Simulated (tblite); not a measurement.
**C2H8Al− (SMILES [CH3][AlH2-][CH3]) at 4 levels**

We compute a comparison of 4 runs (GFN2-xTB, GFN1-xTB, IPEA1-xTB) of C2H8Al−. Input form: a Python script.

The results are computed with tblite 0.8.0.

2 further runs of the same task are left out: 1 that didn't finish, 1 set aside as unsound or not needed.

### 1 The molecule

C2H8Al−: 11 atoms, total charge -1, spin state singlet. As SMILES, `[CH3][AlH2-][CH3]`. Geometry: a GFN2-xTB relaxation, a rough one for these elements and not checked as a minimum.

Bond lengths: C1–Al2 2.047 Å, Al2–C3 2.047 Å, C1–H4 1.100 Å, C1–H5 1.100 Å, C1–H6 1.100 Å, Al2–H7 1.621 Å, Al2–H8 1.621 Å, C3–H9 1.100 Å, C3–H10 1.100 Å, C3–H11 1.100 Å. Some angles: C1–Al2–C3 111.1°, C1–Al2–H7 109.1°, C1–Al2–H8 109.1°, C3–Al2–H7 109.1°, C3–Al2–H8 109.2°, Al2–C1–H4 111.5°, Al2–C1–H5 114.4°, Al2–C1–H6 114.4°, Al2–C3–H9 114.2°, Al2–C3–H10 114.4°.

### 2 Energy and one-electron properties at GFN2-xTB (run 1)

The input, input.xyz:

```xyz
11

C     -1.317950     1.026470    -0.430540
Al    -0.224890    -0.700690    -0.315170
C      1.519070    -0.400270     0.714470
H     -2.254320     0.874660    -0.987450
H     -0.807890     1.852900    -0.946460
H     -1.625610     1.436110     0.542390
H      0.125860    -1.206340    -1.814870
H     -1.101610    -1.835020     0.441000
H      2.192100     0.339670     0.256880
H      1.381700    -0.064850     1.752770
H      2.113530    -1.322660     0.786970
```

The input, job.py:

```python
# GFN2-xTB single point with population analysis
import json
import numpy as np
from tblite.interface import Calculator
from tblite.interface import symbols_to_numbers

symbols = list(map(str, np.loadtxt("input.xyz", skiprows=2, usecols=0, dtype=str, ndmin=1)))
numbers = np.array(symbols_to_numbers(symbols))
positions = np.loadtxt("input.xyz", skiprows=2, usecols=(1, 2, 3), ndmin=2) / 0.529177210903

xtb = Calculator("GFN2-xTB", numbers, positions, charge=-1, uhf=0)
xtb.set("verbosity", 0)
xtb.add("bond-orders")
xtb.add("molecular-multipoles")
res = xtb.singlepoint()

thr = 0.3
print(f"total energy: {res.get('energy') * 27.211386:.8f} eV")
eps = np.atleast_2d(res.get("orbital-energies")) * 27.211386
occ = np.atleast_2d(res.get("orbital-occupations"))
filled = occ.sum(axis=0) if eps.shape[0] == 1 else occ[0]
homo = np.nonzero(filled > 0.5)[0].max()
print(f"HOMO {eps[0, homo]:.4f} eV")
if homo + 1 < eps.shape[1]:
    print(f"LUMO {eps[0, homo + 1]:.4f} eV, gap {eps[0, homo + 1] - eps[0, homo]:.4f} eV")
mu = res.get("dipole") * 2.541746
print(f"|mu|: {np.linalg.norm(mu):.4f} D, components " + " ".join(f"{c:.4f}" for c in mu))
q = res.get("charges")
print("atom     charge    atomic energy/Eh")
for i, (s, e) in enumerate(zip(symbols, res.get("energies"))):
    print(f"{s:<2}{i + 1:<3} {q[i]:9.4f} {e:14.6f}")
bo = res.get("bond-orders")
bo = bo[..., 0] if bo.ndim == 3 else bo
print("Wiberg-Mayer bond orders above {}:".format(thr))
for i in range(len(symbols)):
    for k in range(i):
        if bo[i, k] > thr:
            print(f"  {symbols[k]}{k + 1}-{symbols[i]}{i + 1}  {bo[i, k]:.3f}")
print("traceless quadrupole (xx xy yy xz yz zz, e bohr^2):", np.round(res.get("quadrupole"), 4))
out = {k: np.asarray(res.get(k)).tolist() for k in ("energy", "gradient", "charges", "dipole", "orbital-energies", "orbital-occupations", "bond-orders", "energies", "quadrupole")}
out.update(symbols=symbols, positions=(positions * 0.529177210903).tolist())
json.dump(out, open("results.json", "w"))
```

Launch:

```bash
python job.py
```

The program printed:

```text
total energy: -261.71057551 eV
HOMO -4.5732 eV
LUMO 2.0275 eV, gap 6.6008 eV
|mu|: 3.9201 D, components 1.0975 3.4302 1.5479
atom     charge    atomic energy/Eh
C 1     -0.1907      -2.115652
Al2      0.2157      -1.213882
C 3     -0.1907      -2.115675
H 4     -0.0433      -0.518000
H 5     -0.0360      -0.515703
H 6     -0.0361      -0.515728
H 7     -0.3018      -0.536821
H 8     -0.3016      -0.536790
H 9     -0.0361      -0.515689
H 10    -0.0361      -0.515718
H 11    -0.0433      -0.518027
Wiberg-Mayer bond orders above 0.3:
  C1-Al2  0.859
  Al2-C3  0.859
  C1-H4  0.957
  C1-H5  0.953
  C1-H6  0.953
  Al2-H7  0.830
  Al2-H8  0.830
  C3-H9  0.953
  C3-H10  0.953
  C3-H11  0.957
traceless quadrupole (xx xy yy xz yz zz, e bohr^2): [ 1.1023 -1.6368 -1.3986 -0.7144 -2.2853  0.2964]
```

Wall time 0.18 s (1 thread of Intel Xeon Platinum 8259CL at 2.50GHz (Skylake/Cascade Lake), shared host).

Atomic charges (e):

```tsv
atom	Mulliken
C1	-0.191
Al2	+0.216
C3	-0.191
H4	-0.043
H5	-0.036
H6	-0.036
H7	-0.302
H8	-0.302
H9	-0.036
H10	-0.036
H11	-0.043
```

### 3 The charge distribution at GFN1-xTB (run 2)

The input, xtb_job.py:

```python
"""GFN1-xTB solvation energies"""
import json
import numpy as np
from tblite.interface import Calculator

symbols = ["C", "Al", "C", "H", "H", "H", "H", "H", "H", "H", "H"]
numbers = np.array([6, 13, 6, 1, 1, 1, 1, 1, 1, 1, 1])
positions = np.array([  # bohr
    [-2.490565, 1.939747, -0.813603],
    [-0.424981, -1.324112, -0.595585],
    [2.870626, -0.756401, 1.350153],
    [-4.260047, 1.652868, -1.866010],
    [-1.526691, 3.501474, -1.788550],
    [-3.071958, 2.713855, 1.024969],
    [0.237841, -2.279652, -3.429607],
    [-2.081741, -3.467685, 0.833369],
    [4.142469, 0.641883, 0.485433],
    [2.611035, -0.122549, 3.312255],
    [3.993993, -2.499465, 1.487158],
])

def energy(solvent=None):
    calc = Calculator("GFN1-xTB", numbers, positions, charge=-1, uhf=0)
    calc.set("verbosity", 0)
    if solvent:
        calc.add("gbsa-solvation", solvent)
    return calc.singlepoint()

result = energy()
solvents = ["cs2", "toluene", "thf", "dmso", "chcl3", "acetone"]
runs = [energy(s) for s in solvents]
print(f"gas phase: E = {result.get('energy'):.8f} Eh, dipole {np.linalg.norm(result.get('dipole')) * 2.541746:.3f} D")
print("solvent          dG(solv)/eV   dipole/D")
for s, x in zip(solvents, runs):
    print(f"{s:<14} {(x.get('energy') - result.get('energy')) * 27.211386:12.4f} {np.linalg.norm(x.get('dipole')) * 2.541746:12.3f}")
out = {k: np.asarray(result.get(k)).tolist() for k in ("energy", "gradient", "charges", "dipole", "orbital-energies", "orbital-occupations")}
out.update(symbols=symbols, positions=(positions * 0.529177210903).tolist(), state_energies=[float(x.get("energy")) for x in runs], state_dipoles=[float(np.linalg.norm(x.get("dipole"))) for x in runs])
json.dump(out, open("results.json", "w"))
```

Launch:

```bash
python xtb_job.py
```

The program printed:

```text
gas phase: E = -10.03088690 Eh, dipole 4.078 D
solvent          dG(solv)/eV   dipole/D
cs2                 -1.7160        4.313
toluene             -2.0933        4.237
thf                 -2.0830        4.208
dmso                -2.3556        4.258
chcl3               -2.1859        4.253
acetone             -2.3282        4.332
```

It took 0.22 s on 1 thread of Intel Xeon Platinum 8259CL at 2.50GHz (Skylake/Cascade Lake), shared host.

Atomic charges (e):

```tsv
atom	Mulliken
C1	-0.254
Al2	+0.036
C3	-0.254
H4	-0.010
H5	-0.011
H6	-0.011
H7	-0.232
H8	-0.231
H9	-0.011
H10	-0.011
H11	-0.010
```

Run 3 isn't shown in full; the table further down has it.

### 4 The charge distribution at IPEA1-xTB (run 4)

The input, molecule.sdf:

```

     RDKit          3D

 11 10  0  0  0  0  0  0  0  0999 V2000
   -1.3180    1.0265   -0.4305 C   0  0  0  0  0  0  0  0  0  0  0  0
   -0.2249   -0.7007   -0.3152 Al  0  0  0  0  0  4  0  0  0  0  0  0
    1.5191   -0.4003    0.7145 C   0  0  0  0  0  0  0  0  0  0  0  0
   -2.2543    0.8747   -0.9874 H   0  0  0  0  0  0  0  0  0  0  0  0
   -0.8079    1.8529   -0.9465 H   0  0  0  0  0  0  0  0  0  0  0  0
   -1.6256    1.4361    0.5424 H   0  0  0  0  0  0  0  0  0  0  0  0
    0.1259   -1.2063   -1.8149 H   0  0  0  0  0  0  0  0  0  0  0  0
   -1.1016   -1.8350    0.4410 H   0  0  0  0  0  0  0  0  0  0  0  0
    2.1921    0.3397    0.2569 H   0  0  0  0  0  0  0  0  0  0  0  0
    1.3817   -0.0648    1.7528 H   0  0  0  0  0  0  0  0  0  0  0  0
    2.1135   -1.3227    0.7870 H   0  0  0  0  0  0  0  0  0  0  0  0
  2  1  1  0
  3  2  1  0
  4  1  1  0
  5  1  1  0
  6  1  1  0
  7  2  1  0
  8  2  1  0
  9  3  1  0
 10  3  1  0
 11  3  1  0
M  CHG  1   2  -1
M  END
$$$$
```

The input, script.py:

```python
"""IPEA1-xTB spin-state energies"""
import json
import numpy as np
from tblite.interface import Calculator
from rdkit import Chem

mol = Chem.MolFromMolFile("molecule.sdf", removeHs=False, sanitize=False)
symbols = [a.GetSymbol() for a in mol.GetAtoms()]
numbers = np.array([a.GetAtomicNum() for a in mol.GetAtoms()])
positions = mol.GetConformer().GetPositions() / 0.529177210903

def run(charge, uhf):
    xtb = Calculator("IPEA1-xTB", numbers, positions, charge=charge, uhf=uhf)
    xtb.set("verbosity", 0)
    xtb.add("spin-polarization", 1.0)
    return xtb.singlepoint()

states = [[-1, 0], [-1, 2], [-1, 4], [-1, 6]]  # charge, unpaired electrons
runs = [run(q, n) for q, n in states]
e = np.array([x.get('energy') for x in runs])
for (q, n), x in zip(states, e):
    print(f"charge {q:+d}, {n} unpaired: E = {x:.8f} Eh, relative {(x - e[0]) * 27.211386:.4f} eV")
out = {k: np.asarray(runs[0].get(k)).tolist() for k in ("energy", "gradient", "charges", "dipole", "orbital-energies", "orbital-occupations")}
out.update(symbols=symbols, positions=(positions * 0.529177210903).tolist(), state_energies=e.tolist(), state_charges=[x.get("charges").tolist() for x in runs])
json.dump(out, open("results.json", "w"))
```

Launch:

```bash
python script.py
```

The program printed:

```text
charge -1, 0 unpaired: E = -10.83116820 Eh, relative 0.0000 eV
charge -1, 2 unpaired: E = -10.64807147 Eh, relative 4.9823 eV
charge -1, 4 unpaired: E = -10.42211708 Eh, relative 11.1308 eV
charge -1, 6 unpaired: E = -10.09210590 Eh, relative 20.1109 eV
```

Wall time 0.32 s (1 thread of Intel Xeon Platinum 8259CL at 2.50GHz (Skylake/Cascade Lake), shared host).

Atomic charges (e):

```tsv
atom	Mulliken
C1	-0.152
Al2	-0.080
C3	-0.152
H4	-0.032
H5	-0.026
H6	-0.026
H7	-0.224
H8	-0.224
H9	-0.026
H10	-0.026
H11	-0.032
```

### 5 All runs side by side

```tsv
run	level	series solvent model	spin polarization	energy (Eh)	HOMO energy (eV)	LUMO energy (eV)	HOMO–LUMO gap (eV)	wall time
1	GFN2-xTB	–	–	-9.617686	-4.57	2.03	6.60	0.18 s
2	GFN1-xTB	GBSA	–	-10.030887	-5.48	1.51	6.99	0.22 s
3	GFN1-xTB (GBSA cs2)	–	1	-10.093947	-8.52	-1.43	7.09	0.26 s
4	IPEA1-xTB	–	1	-10.831168	-6.57	-1.83	4.74	0.32 s
```

### 6 What came out

| quantity | value |
| --- | --- |
| run 4: total energy | -10.83117 Eh |
| run 4: HOMO energy | -6.57 eV |
| run 4: LUMO energy | -1.83 eV |
| run 4: HOMO–LUMO gap | 4.74 eV |
| run 4: largest force on an atom | 1.031 eV/Å |

What this shows: The HOMO–LUMO gap runs from 4.74 eV (IPEA1-xTB) to 7.09 eV (GFN1-xTB). The two ends differ in method and solvent. Force-field and semi-empirical energies have zeros of their own, so their totals don't compare. All runs together took 0.98 s, the longest 0.32 s.
